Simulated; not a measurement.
System: acetic acid, C₂H₄O₂, charge 0, multiplicity 1. 
Structure (B3LYP-D3(BJ)/def2-TZVP minimum search):
```
C
O 1 1.2025
O 1 1.3558 2 122.39
H 3 0.9701 1 106.86 2 -0.03
C 1 1.5012 2 126.08 3 -179.94
H 5 1.0858 1 109.58 2 -0.86
H 5 1.0907 6 110.18 1 120.98
H 5 1.0909 6 110.09 7 118.23
```

Basis-set convergence of Hartree-Fock and MP2 correlation energies (hartree) with the program. Cores are frozen in the correlated levels unless marked. No spin-orbit coupling. No relativistic terms.

```
basis        functions       E(HF)  E(corr, MP2)
-----------  ---------  ----------  ------------
aug-cc-pVDZ        128  -227.84971      -0.67376
aug-cc-pVTZ        276           …             …
```

### Question
What belongs in the gaps?

### Answer

- aug-cc-pVTZ, E(HF): -227.90593
- aug-cc-pVTZ, E(corr, MP2): -0.81652
